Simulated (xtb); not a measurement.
**GFN1-xTB run of [HO2]− (hydroperoxide(1-))**

Wanted: a geometry optimisation of [HO2]− (hydroperoxide(1-)). 

The results are computed with xtb 6.7.1 later snapshot.

5 further runs of the same task are left out: 5 set aside as unsound or not needed.

### 1 The structure to begin with

The species is [HO2]− (3 atoms), meant as a singlet with charge -1. As SMILES, `[O-]O`. All atoms were displaced at random from a relaxed shape. The run starts from this shape.

Bond lengths: O1–O2 1.299 Å, O2–H3 0.905 Å. Angles: O1–O2–H3 97.8°.

### 2 A geometry optimisation at GFN1-xTB

The input, start.xyz:

```xyz
3

O     -0.236390     0.888020    -0.110850
O     -0.164010    -0.404530    -0.215590
H      0.556460    -0.531260     0.316860
```

On the command line:

```
xtb start.xyz -o lax --chrg -1 --gfn1 > start.out 2> xtb.err
```

What it wrote:

```text
* xtb version 6.7.1
   ID    Z sym.   atoms
    1    8 O      1, 2
    2    1 H      3

           -------------------------------------------------
          |                Calculation Setup                |
           -------------------------------------------------

          program call               : xtb start.xyz -o lax --chrg -1 --gfn1
          coordinate file            : start.xyz
          omp threads                :                     1

########################################################################
[WARNING] Please study the warnings concerning your input carefully
-1- prog_main_parseArguments: The use of '--gfn1' is discouraged, please use '--gfn 1' next time
########################################################################

           -------------------------------------------------
          |                 G F N 1 - x T B                 |
           -------------------------------------------------

      * Hamiltonian:
        H0-scaling (s, p, d)           1.850000    2.250000    2.000000
        zeta-weighting                 0.000000
      * Dispersion:
        s8                             2.400000
        a1                             0.630000
        a2                             5.000000
        s9                             0.000000
      * Repulsion:
        kExp                           1.500000
        rExp                           1.000000
      * Coulomb:
        alpha                          2.000000
        third order                    atomic
        anisotropic                    false
      * Halogen bond correction:
        rad-scale                      1.300000
        damping                        0.440000

          ...................................................
          :                      SETUP                      :
          :.................................................:
          :  # basis functions                  10          :
          :  # atomic orbitals                  10          :
          :  # shells                            6          :
          :  # electrons                        14          :
          :  # halogen bonds                     0          :
          :  max. iterations                   250          :
          :  Hamiltonian                  GFN1-xTB          :
          :  restarted?                      false          :
          :  GBSA solvation                  false          :
          :  PC potential                    false          :
          :  electronic temp.          300.0000000     K    :
          :  accuracy                    1.0000000          :
          :  -> integral cutoff          0.2500000E+02      :
          :  -> integral neglect         0.1000000E-07      :
          :  -> SCF convergence          0.1000000E-05 Eh   :
          :  -> wf. convergence          0.2000000E-04 e    :
          :  Broyden damping             0.4000000          :
          :  net charge                         -1          :
          :  unpaired electrons                  0          :
          ...................................................

 iter      E             dE          RMSdq      gap      omega  full diag
   1     -9.9806061 -0.998061E+01  0.615E+00    6.91       0.0  T
   2     -9.9918948 -0.112887E-01  0.356E+00    5.94       1.0  T
   3     -9.9924306 -0.535786E-03  0.574E-01    5.13       1.0  T
[... 4 lines of this table left out ...]
   8     -9.9926646 -0.364153E-12  0.752E-09    5.33  100000.0  T

   *** convergence criteria satisfied after 8 iterations ***

         #    Occupation            Energy/Eh            Energy/eV
      -------------------------------------------------------------
         1        2.0000           -0.4855661             -13.2129
         2        2.0000           -0.3719141             -10.1203
         3        2.0000           -0.2946894              -8.0189
[... 6 lines of this table left out ...]
        10                          0.8196657              22.3042
      -------------------------------------------------------------
                  HL-Gap            0.1959530 Eh            5.3322 eV
             Fermi-level            0.0807121 Eh            2.1963 eV

 SCC (total)                   0 d,  0 h,  0 min,  0.001 sec
 SCC setup                      ...        0 min,  0.000 sec (  4.731%)
 Dispersion                     ...        0 min,  0.000 sec (  2.305%)
 classical contributions        ...        0 min,  0.000 sec (  0.435%)
 integral evaluation            ...        0 min,  0.000 sec ( 14.792%)
 iterations                     ...        0 min,  0.001 sec ( 51.337%)
 molecular gradient             ...        0 min,  0.000 sec ( 17.696%)
 printout                       ...        0 min,  0.000 sec (  7.692%)

[... 3 lines left out ...]
         :: total energy              -9.957392989864 Eh    ::
[... 31 lines left out ...]
          :   energy convergence         0.2000000E-04 Eh   :
          :   grad. convergence          0.2500000E-02 Eh/α :
[... 25 lines left out ...]
 * total energy  :    -9.9573930 Eh     change       -0.3552714E-14 Eh
[... 18 lines left out ...]
 * total energy  :    -9.9937277 Eh     change       -0.3633474E-01 Eh
[... 17 lines left out ...]
 * total energy  :    -9.9954254 Eh     change       -0.1697637E-02 Eh
[... 17 lines left out ...]
 * total energy  :    -9.9956994 Eh     change       -0.2740697E-03 Eh
[... 16 lines left out ...]
 * total energy  :    -9.9957052 Eh     change       -0.5804166E-05 Eh
[... 4 lines left out ...]
   *** GEOMETRY OPTIMIZATION CONVERGED AFTER 5 ITERATIONS ***
[... 2 lines left out ...]
 total energy gain   :        -0.0383123 Eh      -24.0413 kcal/mol
[... 15 lines left out ...]
 final structure:
[... 21 lines left out ...]
          |                Final Singlepoint                |
[... 2 lines left out ...]
          ...................................................
          :                      SETUP                      :
          :.................................................:
          :  # basis functions                  10          :
          :  # atomic orbitals                  10          :
          :  # shells                            6          :
          :  # electrons                        14          :
          :  # halogen bonds                     0          :
          :  max. iterations                   250          :
          :  Hamiltonian                  GFN1-xTB          :
          :  restarted?                      false          :
          :  GBSA solvation                  false          :
          :  PC potential                    false          :
          :  electronic temp.          300.0000000     K    :
          :  accuracy                    1.0000000          :
          :  -> integral cutoff          0.2500000E+02      :
          :  -> integral neglect         0.1000000E-07      :
          :  -> SCF convergence          0.1000000E-05 Eh   :
          :  -> wf. convergence          0.2000000E-04 e    :
          :  Broyden damping             0.4000000          :
          :  net charge                         -1          :
          :  unpaired electrons                  0          :
          ...................................................

 iter      E             dE          RMSdq      gap      omega  full diag
   1    -10.0132884 -0.100133E+02  0.438E-08    5.85       0.0  T
   2    -10.0132884 -0.177636E-14  0.267E-08    5.85  100000.0  T
   3    -10.0132884  0.177636E-14  0.183E-09    5.85  100000.0  T

   *** convergence criteria satisfied after 3 iterations ***

         #    Occupation            Energy/Eh            Energy/eV
      -------------------------------------------------------------
         1        2.0000           -0.4775890             -12.9959
         2        2.0000           -0.3720532             -10.1241
         3        2.0000           -0.2980324              -8.1099
[... 6 lines of this table left out ...]
        10                          0.6320393              17.1987
      -------------------------------------------------------------
                  HL-Gap            0.2151063 Eh            5.8533 eV
             Fermi-level            0.0305266 Eh            0.8307 eV

 SCC (total)                   0 d,  0 h,  0 min,  0.001 sec
 SCC setup                      ...        0 min,  0.000 sec (  5.849%)
 Dispersion                     ...        0 min,  0.000 sec (  1.681%)
 classical contributions        ...        0 min,  0.000 sec (  0.679%)
 integral evaluation            ...        0 min,  0.000 sec ( 29.642%)
 iterations                     ...        0 min,  0.000 sec ( 16.876%)
 molecular gradient             ...        0 min,  0.000 sec ( 36.508%)
 printout                       ...        0 min,  0.000 sec (  6.940%)

         :::::::::::::::::::::::::::::::::::::::::::::::::::::
         ::                     SUMMARY                     ::
         :::::::::::::::::::::::::::::::::::::::::::::::::::::
         :: total energy              -9.995705242405 Eh    ::
         :: gradient norm              0.000716619736 Eh/a0 ::
         :: HOMO-LUMO gap              5.853340607868 eV    ::
         ::.................................................::
         :: SCC energy               -10.013288448934 Eh    ::
         :: -> electrostatic           0.284050793907 Eh    ::
         :: repulsion energy           0.017782162415 Eh    ::
         :: dispersion energy         -0.000198955887 Eh    ::
         :: halogen bond corr.         0.000000000000 Eh    ::
         :: add. restraining           0.000000000000 Eh    ::
         :: total charge              -1.000000000000 e     ::
         :::::::::::::::::::::::::::::::::::::::::::::::::::::

           -------------------------------------------------
          |                Property Printout                |
           -------------------------------------------------

    * Orbital Energies and Occupations

         #    Occupation            Energy/Eh            Energy/eV
      -------------------------------------------------------------
         1        2.0000           -0.4775890             -12.9959
         2        2.0000           -0.3720532             -10.1241
         3        2.0000           -0.2980324              -8.1099
[... 6 lines of this table left out ...]
        10                          0.6320393              17.1987
      -------------------------------------------------------------
                  HL-Gap            0.2151063 Eh            5.8533 eV
             Fermi-level            0.0305266 Eh            0.8307 eV

  Mulliken/CM5 charges         n(s)   n(p)   n(d)
     1     -0.74565 -0.76147   1.862  4.884  0.000
     2     -0.50171 -0.66485   1.734  4.767  0.000
     3      0.24736  0.42632   0.753  0.000  0.000

Wiberg/Mayer (AO) data.
largest (>0.10) Wiberg bond orders for each atom

 ---------------------------------------------------------------------------
     #   Z sym  total        # sym  WBO       # sym  WBO       # sym  WBO
 ---------------------------------------------------------------------------
     1   8      0.986 --     2      0.947
     2   8      1.890 --     1      0.947     3      0.943
     3   1      0.982 --     2      0.943
 ---------------------------------------------------------------------------

Topologies differ in total number of bonds
Writing topology from bond orders to xtbtopo.mol

 dipole moment from electron density (au)
     X       Y       Z
   1.1373  -1.5131   0.7553  total (Debye):    5.180

           -------------------------------------------------
          |                Geometry Summary                 |
           -------------------------------------------------

      molecular mass/u    :       33.0067506
   center of mass at/Å    :       -0.1989482       0.2528283      -0.1608974
  moments of inertia/u·Å² :        0.8495728E+00   0.1855704E+02   0.1940661E+02
rotational constants/cm⁻¹ :        0.1984248E+02   0.9084226E+00   0.8686541E+00

 * 1 selected distances

     #   Z          #   Z                                           value/Å
     2   8          3   1                                         0.9697022 (max)

 * 1 distinct bonds (by element types)

   Z      Z             #   av. dist./Å        max./Å        min./Å
   1 H    8 O           1     0.9697022     0.9697022     0.9697022

optimized geometry written to: xtbopt.xyz

           -------------------------------------------------
          | TOTAL ENERGY               -9.995705242405 Eh   |
          | GRADIENT NORM               0.000716619736 Eh/α |
          | HOMO-LUMO GAP               5.853340607868 eV   |
           -------------------------------------------------

------------------------------------------------------------------------
------------------------------------------------------------------------
 total:
 * wall-time:     0 d,  0 h,  0 min,  0.010 sec
 *  cpu-time:     0 d,  0 h,  0 min,  0.010 sec
 * ratio c/w:     1.000 speedup
 SCF:
 * wall-time:     0 d,  0 h,  0 min,  0.001 sec
 *  cpu-time:     0 d,  0 h,  0 min,  0.001 sec
 * ratio c/w:     0.999 speedup
 ANC optimizer:
 * wall-time:     0 d,  0 h,  0 min,  0.005 sec
 *  cpu-time:     0 d,  0 h,  0 min,  0.005 sec
 * ratio c/w:     1.000 speedup
```

Standard error:

```text
normal termination of xtb
```

Wall time 0.022 s (1 thread of Arm Neoverse V1, shared host).

The path in brief:

```csv
step,energy from the first frame kept (eV)
0,0.0000
1,-0.9887
2,-1.0349
3,-1.0424
4,-1.0425
```

After the run. Bond lengths: O1–O2 1.487 Å, O2–H3 0.970 Å. Angles: O1–O2–H3 100.1°.

### 3 Summary of results

At GFN1-xTB:

| quantity | value |
| --- | --- |
| total energy at the end | -9.99571 Eh |
| HOMO energy | -2.10 eV |
| LUMO energy | 3.76 eV |
| HOMO–LUMO gap | 5.85 eV |
| dispersion energy | -0.52 kJ/mol |

In words: At the final geometry: Bond lengths: O1–O2 1.487 Å, O2–H3 0.970 Å. Angles: O1–O2–H3 100.1°. The optimisation took 5 steps and changed the energy by -1.043 eV.
